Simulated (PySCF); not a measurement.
A molecule has these computed properties:

| Quantity | Result |
|---|---|
| orbital gap (B3LYP/def2-TZVPD, PySCF; gas phase, geometry B3LYP-D3(BJ)/def2-TZVPD) | 8.96 eV |
| orbital gap (r2SCAN/def2-TZVPD, PySCF; gas phase, geometry B3LYP-D3(BJ)/def2-TZVPD) | 7.47 eV |
| highest occupied level (PBE/def2-TZVPD, PySCF; gas phase, geometry B3LYP-D3(BJ)/def2-TZVPD) | -7.57 eV |
| dipole moment (PBE/def2-TZVPD, PySCF; gas phase, geometry B3LYP-D3(BJ)/def2-TZVPD) | 3.12 D |
| mean static polarisability (B3LYP/def2-TZVPD, PySCF; gas phase, geometry B3LYP-D3(BJ)/def2-TZVPD) | 18.3 bohr³ |
| highest occupied level (B3LYP/def2-TZVPD, PySCF; gas phase, geometry B3LYP-D3(BJ)/def2-TZVPD) | -8.96 eV |
| orbital gap (PBE/def2-TZVPD, PySCF; gas phase, geometry B3LYP-D3(BJ)/def2-TZVPD) | 6.71 eV |
| mean static polarisability (PBE/def2-TZVPD, PySCF; gas phase, geometry B3LYP-D3(BJ)/def2-TZVPD) | 18.7 bohr³ |
| dipole moment (r2SCAN/def2-TZVPD, PySCF; gas phase, geometry B3LYP-D3(BJ)/def2-TZVPD) | 3.14 D |

### Question
Identify it.
(A) CCl3 (SMILES Cl[C](Cl)Cl, multiplicity 2)
(B) CH6GeS (SMILES C[S][GeH3])
(C) CH3Cd+ (SMILES [CH3][Cd+])
(D) CHN (SMILES [C-]#[NH+])

### Answer
D, CHN (SMILES [C-]#[NH+]). The others differ: CH3Cd+ (SMILES [CH3][Cd+]) has mean static polarisability 40.2 bohr³ (PBE/def2-TZVPD, PySCF; gas phase, geometry B3LYP-D3(BJ)/def2-TZVP) and orbital gap 3.63 eV (r2SCAN/def2-TZVPD, PySCF; gas phase, geometry B3LYP-D3(BJ)/def2-TZVP); CCl3 (SMILES Cl[C](Cl)Cl, multiplicity 2) has dipole moment 0.13 D (PBE/def2-TZVPD, PySCF; gas phase, geometry B3LYP-D3(BJ)/def2-SVP) and mean static polarisability 60.1 bohr³ (PBE/def2-TZVPD, PySCF; gas phase, geometry B3LYP-D3(BJ)/def2-SVP); CH6GeS (SMILES C[S][GeH3]) has orbital gap 4.58 eV (PBE/def2-TZVPD, PySCF; gas phase, geometry TPSSh-D3(BJ)/def2-SVP) and highest occupied level -5.60 eV (PBE/def2-TZVPD, PySCF; gas phase, geometry TPSSh-D3(BJ)/def2-SVP).
